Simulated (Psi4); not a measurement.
# C2H3F (SMILES C=CF): M06-2X/cc-pVDZ (density fitting with cc-pvtz-jkfit, sweep point 4)

Aim: the vertical ionisation energy of C2H3F at M06-2X/cc-pVDZ (density fitting with cc-pvtz-jkfit, sweep point 4), from 2 runs. 

The calculation is run with Psi4 1.11.

6 further runs of the same task are left out: 4 that didn't finish, 2 set aside as unsound or not needed.

## (1) Starting point

The species is C2H3F (6 atoms), meant as a singlet with charge 0. As SMILES, `C=CF`. Geometry: relaxed at PBE0-D4/def2-TZVP.

Bond lengths: C1–C2 1.316 Å, C2–F3 1.336 Å, C1–H4 1.082 Å, C1–H5 1.081 Å, C2–H6 1.084 Å. Angles: C1–C2–F3 122.3°, C1–C2–H6 125.7°, F3–C2–H6 112.0°, C2–C1–H4 121.6°, C2–C1–H5 119.2°, H4–C1–H5 119.2°.

## (2) The energy at M06-2X/cc-pVDZ (density fitting with cc-pvtz-jkfit, sweep point 4)

Contents of c2h3f.in:

```
memory 1.6 GB

molecule system {
  0 1
  C     -1.01327115     0.14437508    -0.83677073
  C      0.92596580    -0.03080254     0.71167086
  F      1.82585338    -2.25330943     1.50327713
  H     -1.97268510    -1.51801700    -1.54315035
  H     -1.66333693     1.99196031    -1.41672768
  H      1.97684250     1.54466213     1.49420645
  units au
  symmetry c1
}

set basis cc-pVDZ
set puream true
set scf_type df
set dft_radial_points 99
set dft_spherical_points 590
set df_basis_scf cc-pvtz-jkfit

e_tot, wfn = energy("m06-2x", return_wfn=True)
```

Command:

```bash
psi4 -i c2h3f.in -o c2h3f.out -n 1
```

c2h3f.out:

```text
Psi4 1.11 release

   => Loading Basis Set <=

    Name: CC-PVDZ
    Role: ORBITAL
    Keyword: BASIS

         ---------------------------------------------------------
                                   SCF
                              RKS Reference
                        1 Threads,   1525 MiB Core
         ---------------------------------------------------------

  ==> Geometry <==

    Molecular point group: c1
    Full point group: C1

    Geometry (in Bohr), charge = 0, multiplicity = 1:

       Center              X                  Y                   Z               Mass
    ------------   -----------------  -----------------  -----------------  -----------------
         C           -1.707907548492     1.000750589203    -1.392626488200    12.000000000000
         C            0.231329401508     0.825572969203     0.155815101800    12.000000000000
         F            1.131216981508    -1.396933920797     0.947421371800    18.998403162730
         H           -2.667321498492    -0.661641490797    -2.099006108200     1.007825032230
         H           -2.357973328492     2.848335819203    -1.972583438200     1.007825032230
         H            1.282206101508     2.401037639203     0.938350691800     1.007825032230

  Running in c1 symmetry.

  Rotational constants: A =      2.20261  B =      0.35701  C =      0.30722 [cm^-1]
  Rotational constants: A =  66032.71639  B =  10702.89473  C =   9210.08124 [MHz]
  Nuclear repulsion =   67.793297876399720

  Charge       = 0
  Multiplicity = 1
  Electrons    = 24
  Nalpha       = 12
  Nbeta        = 12

  ==> Algorithm <==

  SCF Algorithm Type is DF.
  DIIS enabled.
  MOM disabled.
  Fractional occupation disabled.
  Guess Type is SAD.
  Energy threshold   = 1.00e-06
  Density threshold  = 1.00e-06
  Integral threshold = 1.00e-12

  ==> Primary Basis <==

  Basis Set: CC-PVDZ
    Blend: CC-PVDZ
    Number of shells: 27
    Number of basis functions: 57
    Number of Cartesian functions: 60
    Spherical Harmonics?: true
    Max angular momentum: 2

  ==> DFT Potential <==

   => LibXC <=

    Version 7.1.2

   => Composite Functional: M06-2X <=

    Deriv               =              1
    GGA                 =           TRUE
    Meta                =           TRUE

    Exchange Hybrid     =           TRUE
    MP2 Hybrid          =          FALSE

   => Exchange Functionals <=

    1.0000   XC_HYB_MGGA_X_M06_2X

   => Exact (HF) Exchange <=

    0.5400               HF

   => Correlation Functionals <=

    1.0000   XC_MGGA_C_M06_2X

   => LibXC Density Thresholds  <==

    XC_MGGA_C_M06_2X:  1.00E-12
    XC_HYB_MGGA_X_M06_2X:  1.00E-15

   => Molecular Quadrature <=

    Radial Scheme          =       TREUTLER
    Pruning Scheme         =           NONE
    Nuclear Scheme         =       TREUTLER

    Blocking Scheme        =         OCTREE
    BS radius alpha        =              1
    Pruning alpha          =              1
    Radial Points          =             99
    Spherical Points       =            590
    Total Points           =         334505
    Total Blocks           =           2439
    Max Points             =            256
    Max Functions          =             57
    Weights Tolerance      =       1.00E-15

   => Loading Basis Set <=

    Name: CC-PVTZ-JKFIT
    Role: JKFIT
    Keyword: DF_BASIS_SCF

  ==> Integral Setup <==

  DFHelper Memory: AOs need 0.009 GiB; user supplied 0.009 GiB.
  SCF_SUBTYPE=INCORE selected. In-core MEM_DF algorithm will be used.
  Using in-core AOs.

  ==> MemDFJK: Density-Fitted J/K Matrices <==

    J tasked:                   Yes
    K tasked:                   Yes
    wK tasked:                   No
    Memory [MiB]:                 9
    Algorithm:                 Core
    Schwarz Cutoff:           1E-12
    Mask sparsity (%):       0.0000
    Fitting Condition:        1E-10

   => Auxiliary Basis Set <=

  Basis Set: CC-PVTZ-JKFIT
    Blend: CC-PVTZ-JKFIT
    Number of shells: 105
    Number of basis functions: 327
    Number of Cartesian functions: 393
    Spherical Harmonics?: true
    Max angular momentum: 4

  Cached 50.0% of DFT collocation blocks in 0.626 [GiB].

  Minimum eigenvalue in the overlap matrix is 3.7155228709E-03.
  Reciprocal condition number of the overlap matrix is 8.1552698081E-04.
    Using symmetric orthogonalization.

  ==> Pre-Iterations <==

  SCF Guess: Superposition of Atomic Densities via on-the-fly atomic UHF (no occupation information).

   -------------------------
    Irrep   Nso     Nmo
   -------------------------
     A         57      57
   -------------------------
    Total      57      57
   -------------------------

  ==> Iterations <==

                           Total Energy        Delta E     RMS |[F,P]|

   @DF-RKS iter SAD:  -177.26287954412285   -1.77263e+02   0.00000e+00
   @DF-RKS iter   1:  -177.65070897549367   -3.87829e-01   7.97492e-03 DIIS/ADIIS
   @DF-RKS iter   2:  -177.67950217052854   -2.87932e-02   6.76060e-03 DIIS/ADIIS
   @DF-RKS iter   3:  -177.75734328568086   -7.78411e-02   1.28175e-03 DIIS/ADIIS
   @DF-RKS iter   4:  -177.75994742444453   -2.60414e-03   2.52725e-04 DIIS/ADIIS
   @DF-RKS iter   5:  -177.76004104641245   -9.36220e-05   4.13452e-05 DIIS
   @DF-RKS iter   6:  -177.76004416100869   -3.11460e-06   1.33691e-05 DIIS
   @DF-RKS iter   7:  -177.76004438389504   -2.22886e-07   6.71158e-06 DIIS
   @DF-RKS iter   8:  -177.76004445271496   -6.88199e-08   7.94769e-07 DIIS
  Energy and wave function converged.

  ==> Post-Iterations <==

   Electrons on quadrature grid:
      Ntotal   =   23.9999999858 ; deviation = -1.418e-08

    Orbital Energies [Eh]
    ---------------------

    Doubly Occupied:

       1A    -25.260375     2A    -10.631326     3A    -10.547571
       4A     -1.365261     5A     -0.869937     6A     -0.694733
       7A     -0.610017     8A     -0.558128     9A     -0.550970
      10A     -0.475047    11A     -0.444244    12A     -0.324446

    Virtual:

      13A      0.060534    14A      0.123778    15A      0.143036
      16A      0.174827    17A      0.230942    18A      0.350146
      19A      0.484935    20A      0.512889    21A      0.519980
      22A      0.567127    23A      0.609705    24A      0.618414
      25A      0.717944    26A      0.745244    27A      0.823186
      28A      0.947851    29A      0.964041    30A      1.039138
      31A      1.062292    32A      1.174750    33A      1.220430
      34A      1.377666    35A      1.392009    36A      1.423662
      37A      1.521436    38A      1.609002    39A      1.612022
      40A      1.635320    41A      1.682223    42A      1.720251
      43A      1.905586    44A      1.942481    45A      1.986524
      46A      2.032252    47A      2.183533    48A      2.287635
      49A      2.373049    50A      2.496205    51A      2.688110
      52A      2.933524    53A      3.671443    54A      3.694642
      55A      3.865098    56A      4.061680    57A      4.220157

    Final Occupation by Irrep:
              A
    DOCC [    12 ]
    NA   [    12 ]
    NB   [    12 ]

  @DF-RKS Final Energy:  -177.76004445271496

   => Energetics <=

    Nuclear Repulsion Energy =             67.7932978763997198
    One-Electron Energy =                -377.5643328832437646
    Two-Electron Energy =                 142.7626676343466841
    DFT Exchange-Correlation Energy =     -10.7516770802175987
    Empirical Dispersion Energy =           0.0000000000000000
    VV10 Nonlocal Energy =                  0.0000000000000000
    Total Energy =                       -177.7600444527149648

Computation Completed

Properties will be evaluated at   0.000000,   0.000000,   0.000000 [a0]

Properties computed using the SCF density matrix

 Multipole Moments:

 ------------------------------------------------------------------------------------
     Multipole            Electronic (a.u.)      Nuclear  (a.u.)        Total (a.u.)
 ------------------------------------------------------------------------------------

 L = 1.  Multiply by 2.5417464519 to convert [e a0] to [Debye]
 Dipole X            :          2.2818393           -2.4216048           -0.1397655
 Dipole Y            :         -2.4918750            2.9732680            0.4813931
 Dipole Z            :          1.8998059           -2.0273148           -0.1275089
 Magnitude           :                                                    0.5172352

 ------------------------------------------------------------------------------------

	total time  =         11 seconds =       0.18 minutes

    Psi4 run time: 0:00:11.41
```

Run time: 13 s. Hardware: 1 thread of Intel Xeon Platinum 8488C (Sapphire Rapids), shared host; peak memory 0.89 GiB.

(Continued in part 2 of 2.)
